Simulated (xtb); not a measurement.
xtb input (GFN2-xTB):

```bash
xtb mol.xyz --gfn 2 --ohess tight --chrg 1 --uhf 1
```
mol.xyz:
```
2

Cl    -0.01485650     0.01573989     0.65027840
H      0.03603263    -0.02635224    -0.67133945
```

End of the output:

```
           -------------------------------------------------
          | TOTAL ENERGY               -4.436284157297 Eh   |
          | TOTAL ENTHALPY             -4.428240864917 Eh   |
          | TOTAL FREE ENERGY          -4.449510148431 Eh   |
Note: The following floating-point exceptions are signalling: IEEE_UNDERFLOW_FLAG IEEE_DENORMAL
normal termination of xtb
          | GRADIENT NORM               0.000022391869 Eh/α |
          | HOMO-LUMO GAP               9.692165319730 eV   |
           -------------------------------------------------

------------------------------------------------------------------------
------------------------------------------------------------------------
 total:
 SCF:
 ANC optimizer:
 analytical hessian:
```
